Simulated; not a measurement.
The input, for the program:

```yaml
crystal:
  periodic: [false, false, false]
  atoms:
    - {symbol: B, position_ang: [0.000000, 0.000000, 0.000000]}
    - {symbol: Al, position_ang: [0.000000, 0.000000, 3.196000]}
basis:
  gaussian: {orbitals: cc-pVDZ}
magnetization: {spin_polarized: false, initial_magnetization: 2}
correlation: {method: fci, electrons: outside_noble_gas}
```

```sh
$ dft run in.yaml --threads 1 --pin off --events-out ev --progress --plain --max-ram 2393MiB
```

Log:

```
571 factors; integrals over basis functions are off by at most 2.0e-7 eV
mean field evaluation 1: about -7248.6395 eV, gradient 3.0e0 eV
mean field evaluation 2: about -7248.6563 eV, gradient 3.1e0 eV
mean field evaluation 4: about -7248.9486 eV, gradient 1.3e0 eV
mean field evaluation 8: about -7249.0455 eV, gradient 7.8e-1 eV
mean field evaluation 16: about -7249.2617 eV, gradient 3.5e-3 eV
mean field evaluation 32: about -7249.1949 eV, gradient 1.5e-6 eV
mean field evaluation 64: about -7249.1949 eV, gradient 1.9e-6 eV
mean field evaluation 96: about -7249.2503 eV, gradient 5.0e-1 eV
mean field evaluation 128: about -7249.2342 eV, gradient 6.9e-1 eV
mean field evaluation 160: about -7249.0376 eV, gradient 1.0e-5 eV
mean field evaluation 192: about -7248.9949 eV, gradient 1.0e0 eV
mean field evaluation 224: about -7249.2597 eV, gradient 1.7e-1 eV
mean field evaluation 256: about -7248.9799 eV, gradient 1.4e-2 eV
mean field evaluation 288: about -7249.2019 eV, gradient 8.8e-1 eV
mean field -7249.26169280 eV, -266.4054534843 hartree, gradient 5.6e-6 eV, S^2 2.000000; 20 other end points of the search recorded, 0 dependent functions left out
mean field evaluation 320: about -7247.9892 eV, gradient 7.7e0 eV
mean field evaluation 352: about -7249.3773 eV, gradient 4.4e-1 eV
mean field evaluation 384: about -7249.3586 eV, gradient 4.2e-3 eV
mean field evaluation 416: about -7249.3426 eV, gradient 1.1e0 eV
mean field evaluation 448: about -7249.4694 eV, gradient 2.3e-1 eV
determinant -7249.26169280 eV, -266.4054534843 hartree, with singles and doubles -7252.57358097 eV, -266.5271631297 hartree
determinant -7249.19487186 eV, -266.4029978602 hartree, with singles and doubles -7252.48631334 eV, -266.5239561036 hartree
determinant -7248.97985936 eV, -266.3950962963 hartree, with singles and doubles -7252.53420650 eV, -266.5257161445 hartree
determinant -7249.26169280 eV, -266.4054534843 hartree, with singles and doubles -7252.57877747 eV, -266.5273540976 hartree
determinant -7249.19487186 eV, -266.4029978602 hartree, with singles and doubles -7252.50018627 eV, -266.5244659243 hartree
determinant -7248.97985936 eV, -266.3950962963 hartree, with singles and doubles -7252.53666837 eV, -266.5258066165 hartree
6 core orbitals not correlated: weight in the atoms' cores, before any rotation towards them, 1.000 or more for the frozen orbitals, at most 0.000 for the correlated occupied ones
reference -7249.26169280 eV, -266.4054534843 hartree; 4, 2 occupied and 22, 24 virtual orbitals, 571 factors
state -7252.83076882 eV, -266.5366146087 hartree
Total energy: -7252.83076882 eV, -266.5366146087 hartree
```

Natural occupations: 1.8991 1.8652 0.9147 0.9044 0.1250 0.1169 0.0532 0.0451 0.0105 0.0101 0.0081 0.0061 0.0057 0.0053 0.0046 0.0045 0.0039 0.0038 0.0032 0.0030 0.0026 0.0019 0.0019 0.0009.

Ran on 1 thread of Arm Neoverse N1, shared host: 33 s wall, 0.25 GiB peak host memory.
